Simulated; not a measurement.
System: C₂HClF₃ (charge 0, doublet). SMILES: FC([CH]Cl)(F)F
Structure (B3LYP-D3(BJ)/def2-TZVP minimum search):
```
C
F 1 1.3461
F 1 1.3495 2 107.78
F 1 1.3502 2 107.71 3 -114.46
C 1 1.4847 2 109.43 4 -122.75
H 5 1.0772 1 120.90 2 1.49
Cl 5 1.6848 6 119.33 1 -179.14
```
Charge 0, spin multiplicity 2.

Wanted: enthalpy of formation at 298 K, in kcal/mol. Set-up: valence correlation only; no spin-orbit coupling; open shells spin-unrestricted; dispersion terms only where a functional's name holds one; non-relativistic. CBS marks a two-point X^-3 extrapolation of the correlation energy; Hartree-Fock from the larger set. The bracket is a focal-point correction in the basis named. Ab initio and DFT rows: single points at B3LYP-D3(BJ) geometries, with unscaled harmonic terms from B3LYP/6-31G* at its own minima, enthalpies of formation by atomisation with measured atoms.

```csv
species,coefficient,"E at HF/STO-3G, Eh","E at wB97M-V/def2-TZVPD, Eh","H(298 K) - E, kcal/mol"
FC(F)(F)[CH]Cl,+1,-824.03430,-836.55616,23.06
C atom,-2,-37.19839,-37.84643,-
Cl atom,-1,-454.54219,-460.12609,-
F atom,-3,-97.98651,-99.74647,-
H atom,-1,-0.46658,-0.49411,-
```

The atoms take no thermal term, since their enthalpies of formation at 0 K are used: the result is the sum of coefficient times E, plus the molecule's thermal term, plus number times (enthalpy of formation minus H(298) - H(0)) over the atoms. Measured values of the atoms (G2/97 table in ASE), kcal/mol:

| atom | number | enthalpy of formation of the gas at 0 K | H(298) - H(0) of the element's standard state |
|---|---|---|---|
| C | 2 | 169.98 | 0.25 |
| Cl | 1 | 28.59 | 1.10 |
| F | 3 | 18.47 | 1.05 |
| H | 1 | 51.63 | 1.01 |

Coupled cluster is a level with limits of its own, used here on species with T1 under 0.025 (0.045 for open shells) and stable references: RI-MP2/CBS(cc-pV(T+d)Z,cc-pV(Q+d)Z)+[CCSD(T)-MP2]/cc-pV(T+d)Z. Value to compare with, RI-MP2/CBS(cc-pV(T+d)Z,cc-pV(Q+d)Z)+[CCSD(T)-MP2]/cc-pV(T+d)Z: -132.5 kcal/mol. 1 Eh = 627.5095 kcal/mol.

Task: Work the quantity out at each level, and compare with RI-MP2/CBS(cc-pV(T+d)Z,cc-pV(Q+d)Z)+[CCSD(T)-MP2]/cc-pV(T+d)Z.

Result: 
- HF/STO-3G: the sum of coefficient times E is -0.66922 Eh, or -419.94 kcal/mol; the thermal terms add 23.06; the atoms' measured terms add 469.83. Result: 72.9 kcal/mol. Its difference against RI-MP2/CBS(cc-pV(T+d)Z,cc-pV(Q+d)Z)+[CCSD(T)-MP2]/cc-pV(T+d)Z is 205.4 kcal/mol.
- wB97M-V/def2-TZVPD: the sum of coefficient times E is -1.00369 Eh, or -629.82 kcal/mol; the thermal terms add 23.06; the atoms' measured terms add 469.83. Result: -136.9 kcal/mol. Its difference against RI-MP2/CBS(cc-pV(T+d)Z,cc-pV(Q+d)Z)+[CCSD(T)-MP2]/cc-pV(T+d)Z is -4.4 kcal/mol.
